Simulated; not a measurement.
Job for the program: U-B3LYP/cc-pVTZ on LiH, a point of a bond scan (R = 1.909 Å).

Input:
```yaml
crystal:
  periodic: [false, false, false]
  atoms:
    - {symbol: Li, position_ang: [-0.00000000, -0.00000000, -0.39767504]}
    - {symbol: H, position_ang: [0.00000000, 0.00000000, 1.51116515]}
basis:
  gaussian:
    orbitals: cc-pVTZ
hamiltonian:
  xc: {name: B3LYP}
magnetization: {spin_polarized: true, initial_magnetization: 0}
```

Question: Give the final energy of this run.

Answer: -8.0786 hartree.
